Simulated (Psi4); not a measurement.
**r2SCAN/6-311+G(d,p) (density fitting, sweep point 8) run of C5H6 (cyclopentadiene)**

We compute energy and forces of C5H6 (cyclopentadiene). 

Program for the calculation: Psi4 1.11.

6 further runs of the same task are left out: 2 that didn't finish, 4 set aside as unsound or not needed.

## (1) The structure to begin with

The species is C5H6 (11 atoms), meant as a singlet with charge 0. As SMILES, `C1=CCC=C1`. The shape is that of a PBE0-D4/def2-TZVP optimisation.

Bond lengths: C1–C2 1.342 Å, C2–C3 1.493 Å, C3–C4 1.493 Å, C1–C5 1.460 Å, C4–C5 1.342 Å, C1–H6 1.082 Å, C2–H7 1.081 Å, C3–H8 1.098 Å, C3–H9 1.098 Å, C4–H10 1.081 Å, C5–H11 1.082 Å. Some angles: C1–C2–C3 109.1°, C2–C1–C5 109.2°, C2–C3–C4 103.4°, C3–C4–C5 109.1°, C1–C5–C4 109.2°, C1–C2–H7 126.8°, C3–C2–H7 124.1°, C2–C1–H6 126.1°, C5–C1–H6 124.7°, C2–C3–H8 112.0°.

## (2) Energy and forces at r2SCAN/6-311+G(d,p) (density fitting, sweep point 8)

File calc.inp:

```
memory 1.6 GB

molecule geom {
  C     -1.190900     0.435600    -0.253200
  C     -0.728000     0.015400     0.934400
  C      0.696000    -0.404800     0.781800
  C      0.975900    -0.162000    -0.664000
  C     -0.129400     0.325400    -1.248800
  H     -2.189500     0.800700    -0.455900
  H     -1.275300    -0.023600     1.866100
  H      0.845500    -1.456900     1.058000
  H      1.366100     0.173100     1.432000
  H      1.927600    -0.357200    -1.138600
  H     -0.232600     0.597500    -2.291400
  units angstrom
  symmetry c1
}

set {
  basis 6-311+G**
  reference rks
  scf_type df
  level_shift 0.5
}

gradient("r2scan")
```

On the command line:

```
$ psi4 -n 1 calc.inp calc.out
```

calc.out:

```text
[...]
  Running in c1 symmetry.
[...]
  Nuclear repulsion =  157.413912324004343
[...]
  Multiplicity = 1
[...]
  Nalpha       = 18
  Nbeta        = 18
[...]
    Number of basis functions: 146
[...]
   @DF-RKS iter   1:  -193.39568067307965    1.39646e-01   7.34927e-03 ADIIS/DIIS
[...]
   @DF-RKS iter  11:  -194.03004901749938   -7.87281e-12   5.15478e-09 DIIS
[...]
    Orbital Energies [Eh]
    ---------------------
    Doubly Occupied:
       1A    -10.040606     2A    -10.030632     3A    -10.030426
       4A    -10.029510     5A    -10.029483     6A     -0.828469
       7A     -0.674859     8A     -0.674708     9A     -0.521215
      10A     -0.499839    11A     -0.484841    12A     -0.410197
      13A     -0.365986    14A     -0.345910    15A     -0.331357
      16A     -0.329856    17A     -0.280879    18A     -0.202242
[...]
  @DF-RKS Final Energy:  -194.03004901749938
   => Energetics <=
    Nuclear Repulsion Energy =            157.4139123240043432
    One-Electron Energy =                -571.5253925165544615
    Two-Electron Energy =                 249.3518450357852885
    DFT Exchange-Correlation Energy =     -29.2704138607345463
    Empirical Dispersion Energy =           0.0000000000000000
    VV10 Nonlocal Energy =                  0.0000000000000000
    Total Energy =                       -194.0300490174993797
[...]
 Multipole Moments:
 ------------------------------------------------------------------------------------
     Multipole            Electronic (a.u.)      Nuclear  (a.u.)        Total (a.u.)
 ------------------------------------------------------------------------------------
 L = 1.  Multiply by 2.5417464519 to convert [e a0] to [Debye]
 Dipole X            :         -0.6241823            0.7609226            0.1367402
 Dipole Y            :          0.3615732           -0.4410810           -0.0795078
 Dipole Z            :         -0.7055062            0.8601215            0.1546153
 Magnitude           :                                                    0.2211905
[...]
  -Total Gradient:
     Atom            X                  Y                   Z
    ------   -----------------  -----------------  -----------------
       1        0.004738582349    -0.002925023610     0.006021261633
       2        0.000493426460     0.001889371969    -0.008602458425
       3       -0.001712235967     0.000842124162    -0.001921495717
       4       -0.008350246357     0.002779609466    -0.000317347696
       5        0.005403190290    -0.002931808178     0.005478483019
       6        0.001210514311    -0.000500746786     0.000402752746
       7        0.000592588669     0.000105445249    -0.001250827712
       8       -0.000397726585     0.001327982957    -0.000571634479
       9       -0.000980200421    -0.000481317984    -0.000986101466
      10       -0.001279128818     0.000289028932     0.000492361915
      11        0.000273684423    -0.000389873703     0.001247088851
[...]
```

It took 45 s on 1 thread of AMD EPYC 7B13 (Zen 3), shared host; peak memory 1.1 GiB.

## (3) What came out

Level: r2SCAN/6-311+G** (density fitting, sweep point 8).

```
                quantity          value
            total energy  -194.03005 Eh
           dipole moment         0.56 D
             HOMO energy       -5.50 eV
             LUMO energy       -1.30 eV
           HOMO–LUMO gap        4.20 eV
largest force on an atom     0.454 eV/Å
```

The largest force is 0.45 eV/Å: the shape isn't a stationary point for this species at this level.
